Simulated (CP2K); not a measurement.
# A workflow on C2HF2N (SMILES N#CC(F)F)

Wanted: a geometry optimisation (GFN2-xTB), then a short trajectory (GFN2-xTB) of C2HF2N. 

The calculation is run with CP2K 2026.2.

### 1 Starting point

The species is C2HF2N (6 atoms), meant as a singlet with charge 0. As SMILES, `N#CC(F)F`. Geometry: relaxed at GFN2-xTB. The run starts from this shape.

Bond lengths: N1–C2 1.139 Å, C2–C3 1.466 Å, C3–F4 1.350 Å, C3–F5 1.350 Å, C3–H6 1.105 Å. Angles: N1–C2–C3 179.3°, C2–C3–F4 110.7°, C2–C3–F5 110.8°, F4–C3–F5 107.4°, C2–C3–H6 110.8°, F4–C3–H6 108.5°, F5–C3–H6 108.5°.

### 2 A structure relaxation at GFN2-xTB (run 1)

molecule.xyz reads:

```xyz
6

N      1.127190    -1.730740     0.607160
C      0.531100    -0.809780     0.299040
C     -0.236210     0.380750    -0.080610
F     -1.426460     0.031950    -0.614590
F      0.426680     1.102740    -1.009110
H     -0.422300     1.025080     0.798110
```

mol.inp reads:

```
&GLOBAL
   PROJECT mol
   RUN_TYPE GEO_OPT
   PRINT_LEVEL LOW
&END GLOBAL

&MOTION
   &GEO_OPT
      OPTIMIZER LBFGS
      MAX_ITER 100
      MAX_FORCE 4.5E-04
      RMS_FORCE 3.0E-04
   &END GEO_OPT
   &PRINT
      &TRAJECTORY
         &EACH
            GEO_OPT 1
         &END EACH
      &END TRAJECTORY
      &FORCES ON
         &EACH
            GEO_OPT 1
         &END EACH
      &END FORCES
      &RESTART OFF
      &END RESTART
      &RESTART_HISTORY OFF
      &END RESTART_HISTORY
   &END PRINT
&END MOTION

&FORCE_EVAL
   METHOD QS
   &DFT
      CHARGE 0
      MULTIPLICITY 1
      # Quickstep
      &QS
         METHOD XTB
         EPS_DEFAULT 1.0E-10
         &XTB
            GFN_TYPE TBLITE
            &TBLITE
               METHOD GFN2
            &END TBLITE
            CHECK_ATOMIC_CHARGES F
         &END XTB
      &END QS
      # no periodic images
      &POISSON
         PERIODIC NONE
         POISSON_SOLVER ANALYTIC
      &END POISSON
      &SCF
         SCF_GUESS ATOMIC
         EPS_SCF 1.0E-07
         MAX_SCF 150
         ADDED_MOS 8
         &DIAGONALIZATION
            ALGORITHM STANDARD
         &END DIAGONALIZATION
         &MIXING
            METHOD DIRECT_P_MIXING
            ALPHA 0.4
         &END MIXING
         &SMEAR ON
            METHOD FERMI_DIRAC
            ELECTRONIC_TEMPERATURE [K] 300
         &END SMEAR
      &END SCF
      # extra output
      &PRINT
         &MOMENTS
            PERIODIC F
            REFERENCE COM
            MAX_MOMENT 1
         &END MOMENTS
         &MULLIKEN OFF
         &END MULLIKEN
         &HIRSHFELD OFF
         &END HIRSHFELD
      &END PRINT
   &END DFT
   &SUBSYS
      &CELL
         ABC [angstrom] 14.6 14.8 13.8
         PERIODIC NONE
      &END CELL
      &TOPOLOGY
         COORD_FILE_NAME molecule.xyz
         COORD_FILE_FORMAT XYZ
         &CENTER_COORDINATES
         &END CENTER_COORDINATES
      &END TOPOLOGY
   &END SUBSYS
&END FORCE_EVAL
```

Started as:

```sh
$ OMP_NUM_THREADS=1 cp2k.psmp -i mol.inp > mol.out 2>&1
```

Standard output:

```text
CP2K| version string:                                       CP2K version 2026.2
[...]
 GLOBAL| Method name                                                        CP2K
[...]
 GLOBAL| Run type                                                        GEO_OPT
[...]
                             - Atoms:                                          6
[...]
                             - Spherical basis functions:                     21
[...]
 Number of electrons:                                                         28
[...]
  *** SCF run converged in    15 steps ***
[...]
 ENERGY| Total FORCE_EVAL ( QS ) energy [hartree]            -17.113594476100399
[...]
 OPT| Step number                                                              1
[...]
 OPT| Total energy [hartree]                                      -17.1135946332
[...]
 ***                    GEOMETRY OPTIMIZATION COMPLETED                      ***
[...]
  *** SCF run converged in     1 steps ***
[...]
  Fermi energy:                                                -0.31341965572287
[...]
 TB_DIPOLE| Moment [Debye]          0.01179249       0.56426168       1.58183651
 TB_DIPOLE| Derivative [a.u.]       0.00000000       0.00000000       0.00000000
 ENERGY| Total FORCE_EVAL ( QS ) energy [hartree]            -17.113594633213260
[...]
```

Run time: 1 s. Hardware: 1 thread of AMD EPYC 7B13 (Zen 3), shared host; peak memory 0.19 GiB.

### 3 Molecular dynamics at GFN2-xTB (NVT dynamics, thermostat NOSE) (run 2)

molecule.xyz reads:

```xyz
6

N      8.576836     5.983222     7.612611
C      7.980754     6.904384     7.304641
C      7.213333     8.094523     6.924865
F      6.023006     7.745912     6.390862
F      7.876468     8.816833     5.996351
H      7.027412     8.739125     7.803670
```

run.inp reads:

```
&GLOBAL
    PROJECT run
    RUN_TYPE MD
    PRINT_LEVEL LOW
    SEED 5666
&END GLOBAL

&MOTION
    &MD
        ENSEMBLE NVT
        STEPS 50
        TIMESTEP 1
        TEMPERATURE 100
        &THERMOSTAT
            TYPE NOSE
            REGION GLOBAL
            &NOSE
                LENGTH 3
                TIMECON [fs] 50
            &END NOSE
        &END THERMOSTAT
    &END MD
    # extra output
    &PRINT
        &TRAJECTORY
            &EACH
                MD 1
            &END EACH
        &END TRAJECTORY
        &FORCES ON
            &EACH
                MD 1
            &END EACH
        &END FORCES
        &RESTART OFF
        &END RESTART
        &RESTART_HISTORY OFF
        &END RESTART_HISTORY
    &END PRINT
&END MOTION

&FORCE_EVAL
    METHOD QUICKSTEP
    &DFT
        &QS
            METHOD XTB
            EPS_DEFAULT 1.0E-10
            &XTB
                GFN_TYPE TBLITE
                &TBLITE
                    METHOD GFN2
                &END TBLITE
                CHECK_ATOMIC_CHARGES F
            &END XTB
        &END QS
        # cluster boundary conditions
        &POISSON
            PERIODIC NONE
            POISSON_SOLVER ANALYTIC
        &END POISSON
        # self-consistent field
        &SCF
            SCF_GUESS ATOMIC
            EPS_SCF 1.0E-07
            MAX_SCF 150
            ADDED_MOS 8
            &DIAGONALIZATION
                ALGORITHM STANDARD
            &END DIAGONALIZATION
            &MIXING
                METHOD DIRECT_P_MIXING
                ALPHA 0.4
            &END MIXING
            &SMEAR ON
                METHOD FERMI_DIRAC
                ELECTRONIC_TEMPERATURE [K] 300
            &END SMEAR
        &END SCF
        # extra output
        &PRINT
            &MOMENTS
                PERIODIC F
                REFERENCE COM
                MAX_MOMENT 1
            &END MOMENTS
            &MULLIKEN OFF
            &END MULLIKEN
            &HIRSHFELD OFF
            &END HIRSHFELD
        &END PRINT
    &END DFT
    &SUBSYS
        # box in angstrom
        &CELL
            ABC 14.6 14.8 13.8
            PERIODIC NONE
        &END CELL
        &TOPOLOGY
            COORD_FILE_NAME molecule.xyz
            COORD_FILE_FORMAT XYZ
            &CENTER_COORDINATES
            &END CENTER_COORDINATES
        &END TOPOLOGY
    &END SUBSYS
&END FORCE_EVAL
```

Started as:

```sh
$ OMP_NUM_THREADS=1 cp2k.psmp -i run.inp -o run.out
```

Standard output:

```text
CP2K| version string:                                       CP2K version 2026.2
[...]
 GLOBAL| Method name                                                        CP2K
[...]
 GLOBAL| Run type                                                             MD
[...]
                             - Atoms:                                          6
[...]
                             - Spherical basis functions:                     21
[...]
 Number of electrons:                                                         28
[...]
  *** SCF run converged in    15 steps ***
[...]
 ENERGY| Total FORCE_EVAL ( QS ) energy [hartree]            -17.113594633116708
[...]
 MD| Step number                                                               1
[...]
  *** SCF run converged in     9 steps ***
[...]
  Fermi energy:                                                -0.31513856141785
[...]
 TB_DIPOLE| Moment [Debye]          0.17008312       0.51713186       1.63274596
 TB_DIPOLE| Derivative [a.u.]       0.00004887      -0.00000574       0.00005479
 ENERGY| Total FORCE_EVAL ( QS ) energy [hartree]            -17.113002861996101
[...]
 MD| Temperature [K]                              51.786359            61.957129
[...]
```

Wall time 2.1 s (1 thread of AMD EPYC 7B13 (Zen 3), shared host); peak memory 0.19 GiB.

Steps, from the record of the run:

```
step  potential energy change (eV)  largest force (eV/Å)  temperature (K)
   0                        0.0000                0.0160              100
   3                        0.0079                0.6344               82
   6                        0.0176                0.9614               61
   9                        0.0167                0.9010               61
  12                        0.0068                0.4599               78
  15                        0.0067                0.3155               76
  18                        0.0150                0.6780               59
  21                        0.0201                0.8961               48
  24                        0.0140                0.7181               58
  27                        0.0075                0.3812               70
  30                        0.0090                0.3089               66
  33                        0.0163                0.6265               52
  36                        0.0168                0.8334               50
  39                        0.0122                0.7252               59
  42                        0.0101                0.3346               63
  45                        0.0155                0.3297               52
  48                        0.0176                0.6065               49
  50                        0.0161                0.6595               52
```

### 4 What came out

| quantity | value |
| --- | --- |
| run 1, GFN2-xTB: total energy at the end | -17.11359 Eh |
| run 1, GFN2-xTB: dipole moment (from atomic charges alone) | 1.68 D |
| run 2, GFN2-xTB: potential energy of the last frame | -17.11300 Eh |

The dipole (run 1, GFN2-xTB) comes from point charges on the atoms alone, without atomic dipoles, so it is partial. The optimisation (run 1, GFN2-xTB) took 1 steps and changed the energy by -0.000 eV. The run spans only 50 fs, so it is not equilibrated: the temperature averages 57 K over its second half, against 100 K at the start, as kinetic energy flows into the vibrations of a start near a minimum.
